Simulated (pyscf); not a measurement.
# Addition across a multiple bond or ene-type step: O=Os(=O)=O [singlet] + methanol (H₃C–OH) → H₃C–O–Os(=O)(=O)–OH [singlet]

Gas phase, singlet surface, charge 0. Bonds broken: O5–C6. Bonds formed: O1–C6, Os2–O5. Optimised with ωB97X-D3(BJ)/def2-SVP in PySCF.

Transition state (Å):

```xyz
10

O      0.6456     0.6452     0.8261
Os     0.5648     0.1144    -0.8769
O      1.9355    -0.7800    -1.2806
O      0.0691     1.3868    -1.8650
O     -0.8358    -0.8401     0.0485
C     -0.8458    -0.3356     1.9018
H     -1.4338    -1.4672    -0.3906
H     -1.1486     0.6952     2.0898
H     -1.6825    -1.0424     1.9505
H      0.0239    -0.6672     2.4703
```

One imaginary mode, 599i cm⁻¹; descent along it reached the two sides named, in the forms told below.

```json
[
 {"bond": "O5–C6", "change": "breaks", "reactant side (Å)": "1.427", "saddle": "1.921", "product side": "2.7"},
 {"bond": "O1–C6", "change": "forms", "reactant side (Å)": "2.9", "saddle": "2.084", "product side": "1.421"},
 {"bond": "Os2–O5", "change": "forms", "reactant side (Å)": "2.427", "saddle": "1.931", "product side": "1.900"}
]
```

Electronic energies relative to the separated reactants (eV):

```tsv
level	barrier	reaction energy	reverse barrier
ωB97X-D3(BJ)/def2-TZVP	1.96	-1.08	3.04
PBE/def2-TZVP	1.48	-0.84	2.33
r²SCAN/def2-TZVP	1.52	-1.02	2.54
B3LYP-D3(BJ)/def2-TZVP	1.73	-0.95	2.68
PBE0-D3(BJ)/def2-TZVP	1.79	-1.04	2.84
M06-2X/def2-TZVP	2.06	-1.05	3.12
ωB97M-D3(BJ)/def2-TZVP	2.02	-0.93	2.94
```

With ωB97M-D3(BJ)/def2-TZVP energies and thermal terms (ideal gas, 1 atm, RRHO with modes under 100 cm⁻¹ raised to 100, one conformer, R ln 2 for chiral ones without a mode under 150 cm⁻¹), in eV:

```tsv
T (K)	ΔH‡	ΔG‡	ΔH	ΔG
298	1.99	2.49	-0.86	-0.37
600	2.03	2.99	-0.82	+0.11
900	2.07	3.46	-0.77	+0.57
1200	2.10	3.92	-0.72	+1.01
```

On the reactant side the descent ends in a complex (not fully relaxed), 0.18 eV under the separated species and 2.14 eV under the saddle at ωB97X-D3(BJ)/def2-TZVP. On the product side the descent ends in a point that may be a rotor saddle (no frequency run), 0.28 eV over the lowest minimum found and 2.76 eV under the saddle at ωB97X-D3(BJ)/def2-TZVP. The other spin state of H₃C–O–Os(=O)(=O)–OH [singlet] is not in these data. One saddle was located; it need not be the lowest between these sides. Elements past Kr carry the def2 core potentials, without spin-orbit coupling.
